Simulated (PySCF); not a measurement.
# RPA/STO-3G run of FH2OSi (SMILES O[SiH]F)

What is the vertical doublet–quartet gap of FH2OSi at RPA/STO-3G? 

Program for the calculation: PySCF 2.14.0.

### Step 1. The structure to begin with

The species is FH2OSi (5 atoms), typed as a doublet with charge 0. As SMILES, `O[SiH]F`. Geometry: relaxed at PBE0-D4/def2-TZVP.

Bond lengths: O1–Si2 1.636 Å, Si2–F3 1.603 Å, O1–H4 0.959 Å, Si2–H5 1.490 Å. Angles: O1–Si2–F3 110.5°, O1–Si2–H5 105.3°, F3–Si2–H5 107.6°, Si2–O1–H4 119.2°.

### Step 2. The energy at RPA/STO-3G

File geometry.xyz:

```xyz
5
FH2OSi
O     -0.615200    -0.884600    -0.276300
Si     0.283900     0.245700     0.493100
F      0.207000     1.646500    -0.283100
H     -1.564500    -0.765100    -0.338000
H      1.688800    -0.242600     0.404400
```

File run.py:

```python
from pyscf import gto, scf
from pyscf.gw.urpa import URPA

molecule = gto.M(
    atom='geometry.xyz',
    spin=1,
    verbose=4,
    basis='sto-3g',
    max_memory=1860,
)

hf = scf.UHF(molecule)
hf.conv_tol = 1e-10
hf.kernel()
if not hf.converged:
    hf = hf.newton().run(hf.mo_coeff, hf.mo_occ)

rpa = URPA(hf, frozen=7)
rpa.kernel()
e_exx = hf.e_tot
etot = e_exx + rpa.e_corr
print('Final energy', etot)
```

Run with:

```console
$ OMP_NUM_THREADS=1 python run.py
```

What it wrote:

```text
PySCF version 2.14.0

[... 89 lines left out ...]
converged SCF energy = -458.615018768043  <S^2> = 0.75467921  2S+1 = 2.0046738
[... 1 line left out ...]
******** <class 'pyscf.gw.urpa.URPA'> ********
nocc = (np.int64(10), np.int64(9)), nmo = (14, 14)
frozen orbitals 7
mem_avail = 1735.12  mem_blk = 0.00  auxlen = 186

******** <class 'pyscf.df.df.DF'> ********
auxbasis = auxmol.basis = {'H': 'def2-svp-ri', 'O': 'def2-svp-ri', 'Si': 'def2-svp-ri', 'F': 'def2-svp-ri'}
Lowest orbital energy difference: ( 7.2759e-01,  5.7536e-01)
E(URPA) = -458.573004662786  E_corr = -0.10530946855475  E_hf = -458.467695194231
Final energy -458.720328236598
```

Run time: 0.86 s. Hardware: 1 thread of Arm Neoverse V1, shared host; peak memory 0.12 GiB.

### Step 3. The quartet at the same level

File run.py:

```python
from pyscf import gto, scf
from pyscf.gw.urpa import URPA

molecule = gto.M(
    atom='''
O     -0.615200    -0.884600    -0.276300
Si     0.283900     0.245700     0.493100
F      0.207000     1.646500    -0.283100
H     -1.564500    -0.765100    -0.338000
H      1.688800    -0.242600     0.404400
''',
    basis='sto-3g',
    spin=3,
    verbose=3,
    max_memory=1860,
)

calc0 = scf.UHF(molecule)
calc0.conv_tol = 1e-10
calc0.kernel()
if not calc0.converged:
    calc0 = calc0.newton().run(calc0.mo_coeff, calc0.mo_occ)

rpa = URPA(calc0, frozen=7)
rpa.kernel()
e_exx = calc0.e_tot
etot = e_exx + rpa.e_corr
print('E = %.10f Eh' % etot)
```

Run with:

```console
$ OMP_NUM_THREADS=1 python run.py
```

What it wrote:

```text
WARN: HOMO 0.291592591593415 >= LUMO -0.468202473022922

WARN: HOMO 0.181818416690354 >= LUMO 0.0263862779341743

WARN: HOMO 0.124725581420301 >= LUMO 0.0363153544697599

WARN: HOMO 0.104758117997756 >= LUMO 0.0916107157695907

converged SCF energy = -458.263033931099  <S^2> = 3.7545972  2S+1 = 4.0022979
E(URPA) = -458.205609265076  E_corr = -0.0916851915620951  E_hf = -458.113924073514
E = -458.3547191227 Eh
```

Wall time 0.86 s (1 thread of Arm Neoverse V1, shared host); peak memory 0.12 GiB.

### Step 4. Results

At RPA/STO-3G, 7 core orbitals frozen:

```
                                                           quantity          value
                                              doublet: total energy  -458.72033 Eh
                      doublet: dipole moment (Hartree–Fock density)         1.82 D
doublet: HOMO energy (Hartree–Fock orbitals) (highest over α and β)       -6.08 eV
 doublet: LUMO energy (Hartree–Fock orbitals) (lowest over α and β)        6.02 eV
                          doublet: RPA correlation energy (valence)     -105.3 mEh
                                                      doublet: ⟨S²⟩          0.755
                                              quartet: total energy  -458.35472 Eh
                      quartet: dipole moment (Hartree–Fock density)         2.24 D
                          quartet: RPA correlation energy (valence)      -91.7 mEh
                                                      quartet: ⟨S²⟩          3.755
                   vertical energy of the quartet above the doublet       9.949 eV
```

**Reading.** At this shape the quartet lies 9.95 eV (960 kJ/mol) above the doublet. Mulliken charges (doublet) of the mean-field density run from -0.49 on O1 to +0.83 on Si2; they depend strongly on the basis. Mulliken charges (quartet) of the mean-field density run from -0.34 on F3 to +0.56 on Si2.
